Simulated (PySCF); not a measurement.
Isomers of C4H5N.

All values: B3LYP/def2-SVPD (PySCF) at GFN2-xTB geometries, gas phase, one conformer each. Core orbitals are frozen in the response; Δα² is half the sum of the squared differences of the principal polarisabilities.

(1) Rank by HOMO–LUMO gap, lowest first.
A. `c1cc[nH]c1`
B. `C#C/C=N/C`
C. `N#CC1CC1`
D. `C(/C)=C/C#N`

(2) Rank by mean static polarisability, highest first.
A. `C#C/C=N/C`
B. `C/C=C/C#N`
C. `C/C=C\C#N`
D. `N#CC1CC1`
E. `c1cc[nH]c1`

Answers

(1) B (5.79 eV), D (6.19 eV), A (6.45 eV), C (8.43 eV).

(2) A (8.85 Å³), B (8.19 Å³), C (7.96 Å³), E (7.66 Å³), D (7.26 Å³).

All values together:

```csv
SMILES,μ (D),HOMO (eV),LUMO (eV),α (Å³),Δα (Å³)
C#C/C=N/C,1.36,-7.33,-1.54,8.85,7.85
C/C=C/C#N,4.78,-7.77,-1.59,8.19,6.39
c1cc[nH]c1,1.88,-5.94,0.51,7.66,3.60
C/C=C\C#N,4.27,-7.79,-1.60,7.96,4.83
N#CC1CC1,4.35,-8.40,0.04,7.26,3.05
```

Time and hardware: 5 timed runs behind this (TDDFT B3LYP/def2-SVPD; inputs of 10 atoms) took 7.7 to 11 s of wall time each (median 8.5 s), on one thread (processor not recorded).
